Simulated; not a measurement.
**Worked energetics: Si(111):H with two OH**

Periodic model of Si(111):H with two OH, 3 bilayers (cell 11.5 x 6.6 Å; k mesh 1x2x1). Calculation: PBE-D3(BJ) (plane waves to 420 eV, PAW). The slab states were run without spin polarisation. No Hubbard U. Saddle heights at 0 K without zero-point terms (NEB or saddle search) between local minima from single starting guesses; cell and mesh not converged. A partial Hessian shows a single imaginary mode at the top, within the atoms moved.

Consider this step: H2O attacks the fragment of TiCl4 (twice exchanged) and HCl forms, starting from the surface left by an earlier step (the surface fragment of TiCl4 exchanges a second ligand with a neighbouring O-H group), after HCl has left.

Total energies of the cell in eV (only differences have meaning):

```csv
state,energy (eV)
slab before H2O arrives,-28855.551
free H2O in a box,-599.232
start,-29455.202
top of the barrier,-29454.596
end,-29454.908
```

**Question.** Work out the barrier, the reaction energy, the back barrier, the adsorption energy, whether reaction or desorption wins, the rate at 473 K and the temperature at which it reaches one per second, for an assumed prefactor of 1e13 per second.

**Answer.** Barrier = -29454.596 - (-29455.202) = 0.61 eV. Reaction energy = -29454.908 - (-29455.202) = +0.29 eV. Back barrier = -29454.596 - (-29454.908) = 0.31 eV.
Adsorption energy = -29455.202 - (-28855.551) - (-599.232) = -0.42 eV. Against the free H2O and the slab the top lies at adsorption energy + barrier = +0.19 eV, above the separated reactants, so on energy alone an adsorbed molecule leaves more readily than it reacts.
With equal prefactors, reaction over desorption at 473 K = exp((0.42 - 0.61) / 0.0408) = about 10^-2.0; desorption usually has the larger prefactor, which lowers this ratio.
With an assumed prefactor of 1e13 per second, the rate at 473 K (kT = 0.0408 eV) is 1e13 x exp(-0.61 / 0.0408) = about 10^6.5 per second, and it reaches one per second at T = 0.61 / (8.617e-5 x ln 1e13) = about 240 K. This rate is for a molecule that stays adsorbed; most leave first. A hydrogen atom moves in this step, so zero-point energy and tunnelling, left out here, usually make it faster, above all at low temperature.
